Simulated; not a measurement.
`CCC(N)F` + H–F → `CCF` + `NCF`  (substitution at a C–C bond)

Program: an electronic-structure code. Geometries: PBE0-D4/def2-TZVP. ΔE: electronic, gas phase. CBS: MP2 limit from def2 TZ/QZ plus the TZ coupled-cluster correction, frozen cores. This one scheme is used for every species. DFT in def2-TZVPP. One conformer a species, not always the lowest.

`CCC(N)F`:

```xyz
13

C     0.690   -1.438   -0.727
C    -0.139   -0.169   -0.656
C    -0.204    0.424    0.731
N    -0.992    1.591    0.772
F     1.123    0.673    1.156
H     0.710   -1.834   -1.744
H     1.718   -1.251   -0.414
H     0.277   -2.214   -0.077
H    -1.166   -0.359   -0.979
H     0.272    0.592   -1.330
H    -0.595   -0.299    1.454
H    -1.030    1.993    1.698
H    -0.663    2.289    0.118
```

H–F:

Z-matrix (Å, degrees):
```
F
H 1 0.920
```

`CCF`:

```xyz
8

C    -0.246   -0.600    0.415
C     0.218    0.615   -0.340
F     0.677    0.249   -1.596
H    -0.607   -0.308    1.404
H     0.573   -1.311    0.544
H    -1.060   -1.098   -0.115
H     1.041    1.119    0.175
H    -0.596    1.333   -0.486
```

`NCF`:

Cartesian coordinates in Å:
```
N -0.755 0.351 0.325
C 0.467 -0.284 0.058
F 0.880 -0.174 -1.282
H -0.720 1.348 0.170
H -1.525 -0.048 -0.193
H 1.263 0.161 0.658
H 0.390 -1.354 0.264
```

| level | ΔE (kcal/mol) |
| --- | --- |
| ωB97M-V | 12.4 |
| CCSD/def2-TZVPP | 13.3 |

(1) What does CCSD(T)/CBS give? (An estimate is asked.)

Largest T1 diagnostic among the species: 0.011.

## Answers

(1) The program gave: +14.9 kcal/mol. The listed levels differ from it by -2.5, -1.6 kcal/mol.

From PBE to PBE0 (25 % exact exchange), in def2-TZVPP and without D4, ΔE moves by +1.2 kcal/mol. The D4 term adds +2.3 kcal/mol with B3LYP and +1.3 kcal/mol with PBE0; it sums over pairs of atoms, weighted by their polarisabilities, and B3LYP, whose exchange is more repulsive, gets the larger term. In def2-TZVPP, CCSD(T) changes the Hartree–Fock value by +6.7 kcal/mol (the triples alone add +0.7 kcal/mol) and MP2 changes it by +8.8 kcal/mol.

B3LYP here is the variant with VWN-RPA as its local correlation; programs differ in this.

CCSD(T)/CBS has its own doubt, a few kJ/mol and more with outer-core shells, so smaller differences from it don't rank the levels.

Wall-clock times of runs on species here (2 to 13 atoms): PBE0-D4/def2-TZVPP single point (4 runs), 0.15 to 2.6 s each on 2 to 4 threads; B97M-V/def2-TZVPP single point (3 runs), 0.45 to 5.5 s each on 2 threads; wB97M-V/def2-TZVPP single point (4 runs), 0.55 to 10 s each on 2 to 4 threads; PBE0-D4/def2-TZVP relaxation (4 runs), 0.76 to 21 s each on 2 to 4 threads; CCSD(T)/def2-TZVPP single point (4 runs), 0.25 s to 3.7 min each on 2 to 4 threads; PBE0-D4/def2-TZVP vibrational analysis (3 runs), 1.2 to 32 s each on 2 threads. The processor was Arm Neoverse V2 (where recorded). Some hosts were shared, and the program was a development build.
